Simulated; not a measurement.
Reaction: CH3NO (SMILES NC=O) → NH2 (SMILES [NH2], doublet) + CHO (SMILES [CH]=O, doublet) (the C-N bond breaks)
Each species at its own B3LYP-D3(BJ)/def2-TZVP minimum, one conformer.

Total energies in hartree. UHF or UKS for unpaired electrons; spin-orbit terms are left out. Cores are frozen in correlated methods. No relativity.

```tsv
species	HF/cc-pVTZ	CCSD(T)/cc-pVTZ	HF/cc-pVQZ	CCSD(T)/cc-pVQZ	CCSD(T)/cc-pVDZ	CCSDT(Q)/cc-pVDZ
1: CH3NO (SMILES O=CN)	-169.00155	-169.64159	-169.01492	-169.69553	-169.46438	-169.46646
2: NH2 (SMILES [NH2], doublet)	-55.58579	-55.79359	-55.59045	-55.81078	-55.73272	-55.73328
3: CHO (SMILES [CH]=O, doublet)	-113.29288	-113.68392	-113.30180	-113.71777	-113.57564	-113.57742
```

**Question.** Work out the bond dissociation energy (0 K, harmonic B3LYP-D3(BJ) zero-point energies) in kJ/mol: take Hartree-Fock from cc-pVQZ, extrapolate the CCSD(T) correlation energy as X^-3 (X = 3, 4), and add CCSDT(Q) - CCSD(T) in cc-pVDZ. The further terms named in the bracket sum to -0.01342 hartree. 1 hartree = 2625.5 kJ/mol.

**Answer.** 
Species 1: correlation (64·(-0.68061) - 27·(-0.64004))/37 = -0.71022; step -0.00208; E1 = -169.01492 + (-0.71022) + (-0.00208) = -169.72722
Species 2: correlation (64·(-0.22033) - 27·(-0.20780))/37 = -0.22947; step -0.00056; E2 = -55.59045 + (-0.22947) + (-0.00056) = -55.82048
Species 3: correlation (64·(-0.41597) - 27·(-0.39104))/37 = -0.43416; step -0.00178; E3 = -113.30180 + (-0.43416) + (-0.00178) = -113.73774
-1·E1 +1·E2 +1·E3 -0.01342 = 0.15558 hartree = 408.5 kJ/mol.
